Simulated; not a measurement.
Nudged elastic band run: BFH₄

Input:

```yaml
crystal:
  periodic: [false, false, false]
  atoms:
    - { symbol: B, position_ang: [-0.004462, 0.223156, 0.011292] }
    - { symbol: H, position_ang: [-0.0111, 0.624078, 1.136932] }
    - { symbol: H, position_ang: [1.025977, 0.163999, -0.578066] }
    - { symbol: H, position_ang: [-1.034644, 0.106957, -0.569807] }
    - { symbol: F, position_ang: [0.056114, -1.829445, 0.720889] }
    - { symbol: H, position_ang: [0.074014, -1.691347, 1.63916] }
basis:
  gaussian: { orbitals: def2-TZVP }
hamiltonian:
  xc: b3lyp
  dispersion: d4
neb:
  order_check: false
  images: 7
  f_tol: 0.05
  max_iterations: 60
  final_atoms:
    - { symbol: B, position_ang: [0.01139506, -0.47499843, -0.5792342] }
    - { symbol: H, position_ang: [0.01628603, 0.22220667, 2.30282023] }
    - { symbol: H, position_ang: [1.04972674, 0.1095846, -0.63463788] }
    - { symbol: H, position_ang: [-1.05792699, 0.05234937, -0.61656934] }
    - { symbol: F, position_ang: [0.04800193, -1.79308294, -0.48340266] }
    - { symbol: H, position_ang: [0.03841622, -0.51866127, 2.37142384] }
  initial_path:
    images:
      - { positions_ang: [[-0.004462, 0.223156, 0.011292], [-0.0111, 0.624078, 1.136932], [1.025977, 0.163999, -0.578066], [-1.034644, 0.106957, -0.569807], [0.056114, -1.829445, 0.720889], [0.074014, -1.691347, 1.63916]] }
      - { positions_ang: [[-0.00393775, 0.16917414, 0.01037185], [-0.00785231, 0.46266447, 1.23953303], [1.02610314, 0.12842395, -0.58106649], [-1.03460802, 0.08397187, -0.57347938], [0.05999731, -1.75651608, 0.66301565], [0.06619663, -1.49032035, 1.60202535]] }
      - { positions_ang: [[-0.0034135, 0.11519228, 0.0094517], [-0.00460463, 0.30125095, 1.34213405], [1.02622928, 0.0928489, -0.58406699], [-1.03457204, 0.06098674, -0.57715176], [0.06388062, -1.68358717, 0.60514229], [0.05837926, -1.28929371, 1.5648907]] }
      - { positions_ang: [[-0.00288924, 0.06121043, 0.00853155], [-0.00135694, 0.13983742, 1.44473508], [1.02635542, 0.05727385, -0.58706748], [-1.03453605, 0.03800161, -0.58082413], [0.06776393, -1.61065825, 0.54726894], [0.05056189, -1.08826706, 1.52775605]] }
      - { positions_ang: [[-0.00236499, 0.00722857, 0.0076114], [0.00189075, -0.0215761, 1.5473361], [1.02648156, 0.0216988, -0.59006797], [-1.03450007, 0.01501648, -0.58449651], [0.07164724, -1.53772934, 0.48939559], [0.04274451, -0.88724041, 1.4906214]] }
      - { positions_ang: [[0.00107502, -0.11332818, -0.1391], [0.00548957, 0.03936959, 1.73620714], [1.03229286, 0.04367025, -0.60121045], [-1.0403568, 0.02434971, -0.59251472], [0.06573591, -1.60156774, 0.24619603], [0.04166244, -0.79509563, 1.71082201]] }
      - { positions_ang: [[0.00451504, -0.23388493, -0.2858114], [0.00908839, 0.10031529, 1.92507817], [1.03810415, 0.0656417, -0.61235293], [-1.04621353, 0.03368293, -0.60053292], [0.05982458, -1.66540614, 0.00299647], [0.04058037, -0.70295084, 1.93102262]] }
      - { positions_ang: [[0.00795505, -0.35444168, -0.4325228], [0.01268721, 0.16126098, 2.1139492], [1.04391545, 0.08761315, -0.6234954], [-1.05207026, 0.04301615, -0.60855113], [0.05391326, -1.72924454, -0.2402031], [0.0394983, -0.61080606, 2.15122323]] }
      - { positions_ang: [[0.01139506, -0.47499843, -0.5792342], [0.01628603, 0.22220667, 2.30282023], [1.04972674, 0.1095846, -0.63463788], [-1.05792699, 0.05234937, -0.61656934], [0.04800193, -1.79308294, -0.48340266], [0.03841622, -0.51866127, 2.37142384]] }
```

Launched with:

```bash
$ dft run input.yaml --threads 2 --pin off --max-ram 3072MiB --backend cpu --events-out ev --progress --plain --runs-dir out
```

Output, in part (warnings, iteration lines, the closing report on the highest movable image, with atoms numbered from 0):

```
NEB end point (image 0): max|allowed force component| = 1.194e-2 eV/Å (the criterion of neb.relax_end_points is 1.000e-2)
NEB end point (image 8): max|allowed force component| = 1.430e-2 eV/Å (the criterion of neb.relax_end_points is 1.000e-2)
NEB iter   1: max|band force component| = 5.218e0 eV/Å  barrier→ = 1.7843 eV  barrier← = 3.0744 eV  Δτ_max = 0.2000 Å  (205 SCF iters)
NEB iter   2: max|band force component| = 3.017e0 eV/Å  barrier→ = 0.5643 eV  barrier← = 1.8544 eV  Δτ_max = 0.2000 Å  (218 SCF iters)
NEB iter   3: max|band force component| = 2.987e0 eV/Å  barrier→ = 0.6595 eV  barrier← = 1.9495 eV  Δτ_max = 0.0997 Å  (214 SCF iters)
NEB iter   4: max|band force component| = 2.714e0 eV/Å  barrier→ = 0.7683 eV  barrier← = 2.0584 eV  Δτ_max = 0.1000 Å  (196 SCF iters)
NEB iter   5: max|band force component| = 7.458e-1 eV/Å  barrier→ = 0.5393 eV  barrier← = 1.8294 eV  Δτ_max = 0.1331 Å  (190 SCF iters)
NEB iter   6: max|band force component| = 6.857e-1 eV/Å  barrier→ = 0.4721 eV  barrier← = 1.7622 eV  Δτ_max = 0.0488 Å  (192 SCF iters)
NEB iter   7: max|band force component| = 8.564e-1 eV/Å  barrier→ = 0.4524 eV  barrier← = 1.7425 eV  CI = image 3  Δτ_max = 0.0653 Å  (195 SCF iters)
NEB iter   8: max|band force component| = 1.554e-1 eV/Å  barrier→ = 0.5058 eV  barrier← = 1.7959 eV  CI = image 3  Δτ_max = 0.1743 Å  (194 SCF iters)
NEB iter   9: max|band force component| = 3.857e0 eV/Å  barrier→ = 0.5050 eV  barrier← = 1.7950 eV  CI = image 3  Δτ_max = 0.0905 Å  (196 SCF iters)
NEB iter  10: max|band force component| = 9.774e-1 eV/Å  barrier→ = 0.5049 eV  barrier← = 1.7950 eV  CI = image 3  Δτ_max = 0.1480 Å  (191 SCF iters)
NEB iter  11: max|band force component| = 2.115e0 eV/Å  barrier→ = 0.5049 eV  barrier← = 1.7950 eV  CI = image 3  Δτ_max = 0.0756 Å  (184 SCF iters)
NEB iter  12: max|band force component| = 5.786e-1 eV/Å  barrier→ = 0.5049 eV  barrier← = 1.7950 eV  CI = image 3  Δτ_max = 0.1518 Å  (160 SCF iters)
NEB iter  13: max|band force component| = 6.685e-1 eV/Å  barrier→ = 0.5049 eV  barrier← = 1.7950 eV  CI = image 3  Δτ_max = 0.0751 Å  (160 SCF iters)
NEB iter  14: max|band force component| = 6.432e-1 eV/Å  barrier→ = 0.5049 eV  barrier← = 1.7950 eV  CI = image 3  Δτ_max = 0.0289 Å  (158 SCF iters)
NEB iter  15: max|band force component| = 7.166e-2 eV/Å  barrier→ = 0.5049 eV  barrier← = 1.7950 eV  CI = image 3  Δτ_max = 0.0058 Å  (151 SCF iters)
NEB iter  16: max|band force component| = 2.877e-2 eV/Å  barrier→ = 0.5049 eV  barrier← = 1.7950 eV  CI = image 3  Δτ_max = 0.0000 Å  (305 SCF iters)
Total energy: -3458.67026325 eV, -127.1037878036 hartree
Atom 0 at     0.008940    -0.159650     0.060598 Å, force    -0.000031     0.000013    -0.000008 eV/Å
Atom 1 at     0.006650     0.190211     1.314155 Å, force     0.000006    -0.000002     0.000006 eV/Å
Atom 2 at     1.042712     0.118770    -0.445609 Å, force     0.000010    -0.000006     0.000009 eV/Å
Atom 3 at    -1.044726     0.060472    -0.433145 Å, force     0.000002    -0.000002    -0.000007 eV/Å
Atom 4 at     0.055911    -1.735882     0.555275 Å, force     0.000000    -0.000012    -0.000006 eV/Å
Atom 5 at     0.036412    -0.876522     1.309126 Å, force     0.000012     0.000010     0.000006 eV/Å
Dipole moment:    -0.001786     0.117846     0.252085 e Å
```

The forces met the threshold. A vibrational analysis at the climbing image gives one clearly imaginary mode, 1187i cm⁻¹: a first-order saddle point. The orbitals stay closed-shell, which can raise the energy where a bond breaks towards radicals; this wasn't checked here.

Final band (atoms are numbered from 1 in the order of the input):

```json
{"image": "0", "path coordinate (Å)": "0.00", "energy (eV)": "0.00", "B1–H2 (Å)": "1.19", "F5–H6 (Å)": "0.93", "B1–F5 (Å)": "2.17"}
{"image": "1", "path coordinate (Å)": "0.38", "energy (eV)": "0.04", "B1–H2 (Å)": "1.20", "F5–H6 (Å)": "0.93", "B1–F5 (Å)": "2.07"}
{"image": "2", "path coordinate (Å)": "0.75", "energy (eV)": "0.20", "B1–H2 (Å)": "1.22", "F5–H6 (Å)": "0.96", "B1–F5 (Å)": "1.91"}
{"image": "3", "path coordinate (Å)": "1.13", "energy (eV)": "0.50", "B1–H2 (Å)": "1.30", "F5–H6 (Å)": "1.14", "B1–F5 (Å)": "1.65"}
{"image": "4", "path coordinate (Å)": "1.56", "energy (eV)": "-0.30", "B1–H2 (Å)": "1.50", "F5–H6 (Å)": "1.58", "B1–F5 (Å)": "1.44"}
{"image": "5", "path coordinate (Å)": "1.98", "energy (eV)": "-0.97", "B1–H2 (Å)": "1.86", "F5–H6 (Å)": "2.01", "B1–F5 (Å)": "1.35"}
{"image": "6", "path coordinate (Å)": "2.41", "energy (eV)": "-1.21", "B1–H2 (Å)": "2.22", "F5–H6 (Å)": "2.43", "B1–F5 (Å)": "1.33"}
{"image": "7", "path coordinate (Å)": "2.84", "energy (eV)": "-1.28", "B1–H2 (Å)": "2.58", "F5–H6 (Å)": "2.83", "B1–F5 (Å)": "1.32"}
{"image": "8", "path coordinate (Å)": "3.26", "energy (eV)": "-1.29", "B1–H2 (Å)": "2.97", "F5–H6 (Å)": "3.13", "B1–F5 (Å)": "1.32"}
```

Run time: 100 s on 2 threads of Intel(R) Xeon(R) Platinum 8259CL CPU @ 2.50GHz (Skylake/Cascade Lake), on a shared host, peak memory 0.14 GiB.
